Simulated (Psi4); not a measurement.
# PBE0/def2-SVP (sweep point 5) run of CH2FN (SMILES [H]/N=C/F)

What is the vertical ionisation energy of CH2FN at PBE0/def2-SVP (sweep point 5)? Input form: a Python script.

The results are computed with Psi4 1.11.

4 further runs of the same task are left out: 4 set aside as unsound or not needed.

**1. The structure to begin with**

CH2FN has 5 atoms, charge 0, and is taken as a singlet. As SMILES, `[H]/N=C/F`. The coordinates come from a PBE0-D4/def2-TZVP relaxation.

Bond lengths: N1–C2 1.242 Å, C2–F3 1.328 Å, N1–H4 1.016 Å, C2–H5 1.092 Å. Angles: N1–C2–F3 120.0°, N1–C2–H5 129.8°, F3–C2–H5 110.2°, C2–N1–H4 110.6°.

**2. A single-point energy at PBE0/def2-SVP (sweep point 5)**

File calc.py:

```python
import psi4

psi4.set_memory('1600 MB')
psi4.set_num_threads(1)
psi4.core.set_output_file('output.dat', False)

geom = psi4.geometry("""
0 1
N     -0.719900    -0.454400    -0.439800
C      0.296500    -0.034500     0.137300
F      1.242400    -0.884800     0.520800
H     -1.343900     0.314100    -0.667300
H      0.574800     0.986000     0.407600
symmetry c1
""")

options = {'reference': 'rks', 'puream': True, 'scf_type': 'pk', 'dft_radial_points': 99, 'dft_spherical_points': 590, 'd_convergence': 1e-06, 'e_convergence': 1e-06}
psi4.set_options(options)

E, wfn = psi4.energy("pbe0/def2-SVP", molecule=geom, return_wfn=True)
print(f'total energy {E:.8f} hartree = {E * 27.211386:.5f} eV')
for k, v in sorted(psi4.core.scalar_variables().items()):
    print(f'{k:45s} {v:18.10f}')
```

Launch:

```console
$ python calc.py
```

output.dat:

```text
[...]
  Running in c1 symmetry.
[...]
  Nuclear repulsion =   68.557568990751790
[...]
  Multiplicity = 1
[...]
  Nalpha       = 12
  Nbeta        = 12
[...]
    Number of basis functions: 52
[...]
   @RKS iter   1:  -193.37602258156184   -2.07804e-01   1.11971e-02 ADIIS/DIIS
[...]
   @RKS iter   9:  -193.52747443533102   -2.18336e-09   1.74932e-07 DIIS
[...]
    Orbital Energies [Eh]
    ---------------------
    Doubly Occupied:
       1A    -24.790783     2A    -14.392088     3A    -10.360431
       4A     -1.254465     5A     -0.943440     6A     -0.655891
       7A     -0.582249     8A     -0.519209     9A     -0.497700
      10A     -0.420068    11A     -0.339280    12A     -0.313915
[...]
  @RKS Final Energy:  -193.52747443533102
   => Energetics <=
    Nuclear Repulsion Energy =             68.5575689907517898
    One-Electron Energy =                -401.4226459364837183
    Two-Electron Energy =                 157.0137524295228104
    DFT Exchange-Correlation Energy =     -17.6761499191219222
    Empirical Dispersion Energy =           0.0000000000000000
    VV10 Nonlocal Energy =                  0.0000000000000000
    Total Energy =                       -193.5274744353310155
[...]
 Multipole Moments:
 ------------------------------------------------------------------------------------
     Multipole            Electronic (a.u.)      Nuclear  (a.u.)        Total (a.u.)
 ------------------------------------------------------------------------------------
 L = 1.  Multiply by 2.5417464519 to convert [e a0] to [Debye]
 Dipole X            :          2.0695035           -2.2130093           -0.1435058
 Dipole Y            :         -1.4061674            2.4948084            1.0886410
 Dipole Z            :          0.8951971           -0.8346456            0.0605515
 Magnitude           :                                                    1.0997270
[...]
```

The script printed:

```text
total energy -193.52747444 hartree = -5266.15081 eV
CURRENT ENERGY                                   -193.5274744353
CURRENT REFERENCE ENERGY                         -193.5274744353
DD SOLVATION ENERGY                                 0.0000000000
DFT FUNCTIONAL TOTAL ENERGY                      -193.5274744353
DFT TOTAL ENERGY                                 -193.5274744353
DFT VV10 ENERGY                                     0.0000000000
DFT XC ENERGY                                     -17.6761499191
GRID ELECTRONS ALPHA                               12.0000000092
GRID ELECTRONS BETA                                12.0000000092
GRID ELECTRONS TOTAL                               24.0000000183
NUCLEAR REPULSION ENERGY                           68.5575689908
ONE-ELECTRON ENERGY                              -401.4226459365
PCM POLARIZATION ENERGY                             0.0000000000
PE ENERGY                                           0.0000000000
SCF ITERATION ENERGY                             -193.5274744353
SCF ITERATIONS                                      9.0000000000
SCF TOTAL ENERGY                                 -193.5274744353
TWO-ELECTRON ENERGY                               157.0137524295
XC GRID RADIAL POINTS                              99.0000000000
XC GRID SPHERICAL POINTS                          590.0000000000
XC GRID TOTAL POINTS                           279554.0000000000
```

It took 11 s on 1 thread of Intel Xeon Platinum 8259CL at 2.50GHz (Skylake/Cascade Lake), shared host; peak memory 0.61 GiB.

**3. The doublet cation**

File ch2fn.py:

```python
import psi4

psi4.set_memory('1600 MB')
psi4.set_num_threads(1)
psi4.set_output_file('output.dat', False)

mol = psi4.geometry("""
1 2
N     -0.719900    -0.454400    -0.439800
C      0.296500    -0.034500     0.137300
F      1.242400    -0.884800     0.520800
H     -1.343900     0.314100    -0.667300
H      0.574800     0.986000     0.407600
symmetry c1
""")

options = {'reference': 'uks', 'puream': True, 'scf_type': 'pk', 'dft_radial_points': 99, 'dft_spherical_points': 590, 'd_convergence': 1e-06, 'e_convergence': 1e-06, 'maxiter': 150}
psi4.set_options(options)

e_tot = psi4.energy('pbe0/def2-SVP')
print(f'pbe0/def2-SVP energy: {e_tot:.10f} Eh')
```

Launch:

```console
$ python ch2fn.py
```

output.dat:

```text
[...]
  Running in c1 symmetry.
[...]
  Nuclear repulsion =   68.557568990751790
[...]
  Multiplicity = 2
[...]
  Nalpha       = 12
  Nbeta        = 11
[...]
    Number of basis functions: 52
[...]
   @UKS iter   1:  -193.05697508184474    1.11244e-01   5.88355e-03 DIIS/ADIIS
[...]
   @UKS iter  11:  -193.10773938926212   -2.66043e-08   4.69043e-07 DIIS
[...]
   @S^2 Observed:                7.611736532E-01
[...]
    Orbital Energies [Eh]
    ---------------------
    Alpha Occupied:
       1A    -25.091659     2A    -14.820239     3A    -10.702530
       4A     -1.550750     5A     -1.325692     6A     -0.975907
       7A     -0.922273     8A     -0.857161     9A     -0.795511
      10A     -0.752582    11A     -0.705038    12A     -0.687680
    Alpha Virtual:
      13A     -0.323954    14A     -0.185368    15A     -0.128569
      16A     -0.099370    17A      0.013367    18A      0.171211
      19A      0.199981    20A      0.203473    21A      0.281566
      22A      0.341319    23A      0.365990    24A      0.471668
      25A      0.471693    26A      0.635138    27A      0.710843
[...]
  @UKS Final Energy:  -193.10773938926212
   => Energetics <=
    Nuclear Repulsion Energy =             68.5575689907517898
    One-Electron Energy =                -393.4551816444682686
    Two-Electron Energy =                 149.1783382337956994
    DFT Exchange-Correlation Energy =     -17.3884649693413706
    Empirical Dispersion Energy =           0.0000000000000000
    VV10 Nonlocal Energy =                  0.0000000000000000
    Total Energy =                       -193.1077393892621217
[...]
 Multipole Moments:
 ------------------------------------------------------------------------------------
     Multipole            Electronic (a.u.)      Nuclear  (a.u.)        Total (a.u.)
 ------------------------------------------------------------------------------------
 L = 1.  Multiply by 2.5417464519 to convert [e a0] to [Debye]
 Dipole X            :          0.9842811           -2.2130093           -1.2287282
 Dipole Y            :         -1.1427794            2.4948084            1.3520290
 Dipole Z            :          0.3668513           -0.8346456           -0.4677943
 Magnitude           :                                                    1.8858915
[...]
```

On the terminal:

```text
pbe0/def2-SVP energy: -193.1077393893 Eh
```

Wall time 17 s (1 thread of Intel Xeon Platinum 8259CL at 2.50GHz (Skylake/Cascade Lake), shared host); peak memory 0.61 GiB.

**4. Results**

At PBE0/def2-SVP (sweep point 5):

| quantity | value |
| --- | --- |
| singlet CH2FN: total energy | -193.52747 Eh |
| singlet CH2FN: dipole moment | 2.80 D |
| singlet CH2FN: HOMO energy | -8.54 eV |
| singlet CH2FN: LUMO energy | 0.15 eV |
| singlet CH2FN: HOMO–LUMO gap | 8.70 eV |
| doublet cation: total energy | -193.10774 Eh |
| doublet cation: HOMO energy (highest over α and β) | -18.16 eV |
| doublet cation: LUMO energy (lowest over α and β) | -14.13 eV |
| doublet cation: ⟨S²⟩ | 0.761 |
| vertical ionisation energy (to the doublet cation) | 11.422 eV |

In words: Removing an electron at fixed nuclei costs 11.42 eV (1102 kJ/mol). The negative HOMO energy of the first species, 8.54 eV, lies 2.88 eV below that difference.
